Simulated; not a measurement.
Born–Oppenheimer molecular dynamics of FH5Si (7 atoms, charge 0, multiplicity 1). It starts at the highest image of a converged band. Of that band: Neighbouring images differ by up to 1.4 eV, so the band resolves the path poorly. A vibrational analysis at the climbing image gives 2 clearly imaginary modes (1210i, 116i cm⁻¹): a point of higher order, so a lower path passes nearby.

These are results of RKS CAM-B3LYP-D4/def2-SVP, not measurements.

```
ensemble                      : NVE (velocity Verlet)
time step                     : 0.5 fs
steps asked                   : 200
starting velocities drawn for : 300 K
seed                          : 8156
```

First frame:

```xyz
7
Properties=species:S:1:pos:R:3
Si -0.198 0.000 -0.046
H 0.053 0.000 1.664
H 1.302 0.000 -0.075
H -0.562 1.272 -0.711
H -0.562 -1.272 -0.711
F -1.874 0.000 0.893
H -0.924 0.000 1.627
```

Q: How far do the bonds stretch over the last three quarters of this one trajectory? (Pairs bonded in most of those frames.)

A: 
```tsv
bond	mean (Å)	spread (Å)	shortest	longest
Si1–H2	1.492	0.011	1.47	1.51
Si1–H3	1.498	0.031	1.45	1.55
Si1–H4	1.490	0.034	1.44	1.54
Si1–H5	1.488	0.017	1.46	1.52
F6–H7	0.932	0.041	0.87	0.99
```

Mean temperature of the second half: 2015 K. The conserved energy stayed within 0.31 meV per atom of its start (net change 0.04 meV per atom), so the integration is sound. The kinetic energy rose, since the run started high on the potential surface and went downhill. It ends in pieces (FH + H4Si), so much of that is their flight and rotation, not heat. A run of 0.1 ps of so small a system gives no equilibrium averages. The orbitals stay closed-shell, which can raise the energy where a bond breaks towards radicals; this wasn't checked here.

Time of the run: 4 min on 1 thread of Arm Neoverse V1, with other jobs on the host, peak memory 0.11 GiB.
